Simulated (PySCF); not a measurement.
One molecule, one basis, several functionals.

Compound: C₅H₄S.
InChI=1S/C5H4S/c1-2-3-4-5-6/h1,3-5H/b4-3+

Torsions of this conformer, `[CH:1]#[C:2]/[CH:3]=[CH:4]/[CH:5]=[S:6]`: C3–C4–C5–S6 180°.

PySCF, pcSseg-2 basis, density fitting, gas phase, PBE0-D3(BJ)/def2-SVP geometry. One functional is left out:

| functional | exact exchange (%) | HOMO energy (eV) | LUMO energy (eV) | dipole moment (D) |
| --- | --- | --- | --- | --- |
| B97-D | 0 | -5.33 | -3.81 | 3.237 |
| BLYP | 0 | -5.20 | -3.73 | 3.156 |
| BP86 | 0 | -5.46 | -3.99 | 3.202 |
| LDA | 0 | -5.50 | -4.12 | 3.127 |
| OPBE | 0 | -5.36 | -3.88 | 3.228 |
| PBE | 0 | -5.37 | -3.91 | 3.169 |
| B97-2 | 21 | -6.37 | -3.20 | 3.197 |
| PBE0 | 25 | -6.63 | -3.18 | 3.155 |
| mPW1PW91 | 25 | -6.65 | -3.19 | 3.159 |
| BHandHLYP | 50 | -7.74 | -2.23 | 3.157 |

**Question.** Predict the row of B3LYP (20 % exact exchange) by straight lines through the other rows, and check it.

**Answer.** 
```
         property   line  computed  computed − line  B97-2 (21 %), for comparison
 HOMO energy (eV)  -6.34     -6.37            -0.03                         -6.37
 LUMO energy (eV)  -3.27     -3.31            -0.04                         -3.20
dipole moment (D)  3.174     3.141           -0.033                         3.197
```

**Question.** Which of these properties follows the share of exact exchange most closely, and which least?

**Answer.** Most closely the HOMO energy, least the dipole moment; the correlations over the tabulated rows are HOMO energy -0.995, LUMO energy 0.981, dipole moment -0.320. The HOMO energy moves by -0.482 eV for every 10 %. Functionals with the same share still differ in their other parts: at 0 % BLYP and LDA differ by 0.30 eV in it.

Cost: 11 timed runs behind this (inputs of 10 atoms) took 24 to 46 s of wall time each (median 36 s), on one thread (processor not recorded). Among them: BHandHLYP/pcSseg-2 NMR shielding, 24 s; PBE0/pcSseg-2 NMR shielding, 32 s; mPW1PW91/pcSseg-2 NMR shielding, 34 s; BP86/pcSseg-2 NMR shielding, 41 s; PBE/pcSseg-2 NMR shielding, 42 s; B97-D/pcSseg-2 NMR shielding, 46 s. This isn't a like-for-like benchmark.
